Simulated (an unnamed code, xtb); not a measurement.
**Relaxing a trial structure of C2HClF−**

The starting geometry of this gas-phase singlet has its atoms placed at random.

```yaml
atoms:
  - { symbol: C, position_ang: [-0.4926, 0.6281, 0.3521] }
  - { symbol: C, position_ang: [-0.2218, -0.3307, -0.6657] }
  - { symbol: Cl, position_ang: [-1.4985, 0.8551, -1.0508] }
  - { symbol: F, position_ang: [0.8273, -1.2542, -0.8438] }
  - { symbol: H, position_ang: [-1.9012, -0.3869, -0.3908] }
```

Question: Guess where an optimisation with r2SCAN-D4/def2-SVPD ends from this start.

Answer: It ends as `F/C=[C-]/Cl`. Contacts that open: C2–Cl3 (1.78 → 2.59 Å), Cl3–H5 (1.46 → 2.77 Å). Contacts that close: C2–H5 (1.70 → 1.10 Å).

The energy falls by 9.51 eV over 12 steps:

```json
{"step": "1", "E − E(last) (eV)": "9.510"}
{"step": "2", "E − E(last) (eV)": "6.321"}
{"step": "3", "E − E(last) (eV)": "3.796"}
{"step": "5", "E − E(last) (eV)": "1.014"}
{"step": "6", "E − E(last) (eV)": "0.348"}
{"step": "7", "E − E(last) (eV)": "0.087"}
{"step": "8", "E − E(last) (eV)": "0.041"}
{"step": "10", "E − E(last) (eV)": "0.000"}
{"step": "11", "E − E(last) (eV)": "0.000"}
{"step": "12", "E − E(last) (eV)": "0.000"}
```

Final geometry (Å):

```xyz
5

C    -0.2604    0.8006   -0.2252
C    -0.4387   -0.4902   -0.5359
Cl   -1.9292    1.6235   -0.5394
F     0.6487   -1.3660   -0.3995
H    -1.3072   -1.0564   -0.8992
```

From the same start GFN2-xTB ends elsewhere, in pieces: C2HF + Cl.

From so rough a start the end depends on the optimiser's path, so another program may land elsewhere. No frequencies were run, so the end isn't proven a minimum. Run with the unnamed code, 69 s on 1 thread of AMD EPYC (Zen 3), with other jobs on the host.
